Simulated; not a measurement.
Input file for the program: R-r2SCAN/def2-TZVPPD on NH3 (SMILES N) with ghost functions, monomers drawn apart or pushed together. Files ending in .json are basis or fitting sets from the Basis Set Exchange.

Input:
```yaml
crystal:
  periodic: [false, false, false]
  atoms:
    - {symbol: N, position_ang: [-0.20289106, -0.03619853, 0.25073189]}
    - {symbol: H, position_ang: [0.01978596, 0.13166488, 1.23082627]}
    - {symbol: H, position_ang: [0.61315511, -0.45501647, -0.18129993]}
    - {symbol: H, position_ang: [-0.33970917, 0.86601874, -0.19108999]}
basis:
  gaussian:
    orbitals: def2-TZVPPD.json
    ghost_atoms:
      - {symbol: N, position_ang: [-0.06758768, 0.09044289, 4.36086710]}
      - {symbol: H, position_ang: [-0.89013548, -0.49977092, 4.30394042]}
      - {symbol: H, position_ang: [0.63205746, -0.41108744, 4.89583667]}
      - {symbol: H, position_ang: [-0.32069377, 0.91755230, 4.88913508]}
hamiltonian:
  xc: {name: r2SCAN}
scf: {lower_state_search: off}
```

The head of its log:

```
WARN dft: RAYON_NUM_THREADS=2 ignored (pool sized by the plan → 2); use --threads N
Functional definition: r2SCAN
these checks for a lower state are left out or cut short: stability, starts, cluster_reference, orbital_swaps, neighbouring_geometries, increment
integrals: 0.04 GiB planned
689 factors; their error is unknown
mean field: 0.48 GiB planned
mean field evaluation 1: about -1532.0145 eV, gradient 6.1e1 eV
mean field evaluation 2: about -1519.2568 eV, gradient 9.1e1 eV
```

Problem. Give the final energy of this run.

Solution. -56.5498 hartree.
